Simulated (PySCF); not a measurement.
Gas-phase reaction: 2 Al(CH3)2OH + CH3CHO (ethanal) + Al(CH3)3 = 3 AlOH + 3 C3H8

Method: PySCF energies plus ideal-gas RRHO corrections (1 bar). † marks an energy on the PBE0/def2-TZVP geometry and frequencies; other levels use their own. All species are closed-shell singlets. B3LYP is the form with VWN-RPA correlation. Al(CH3)2OH: computed as isolated molecules; such fragments, hydroxides, amides, oligomers or adducts are transient or little studied in the gas.

B3LYP/def2-TZVP† gives ΔH°(298 K) = 115 kJ.

Q: What do PBE0/def2-QZVP†, PBE/def2-SVP, PBE0/def2-SVP† give?

A: PBE0/def2-QZVP†: 136 kJ; PBE/def2-SVP: 122 kJ; PBE0/def2-SVP†: 121 kJ. For scale, ΔH°(298 K) is 115 kJ at this level, 123 kJ at ωB97M-V/def2-TZVP†, and runs from 61 to 194 kJ over the 16 levels computed.
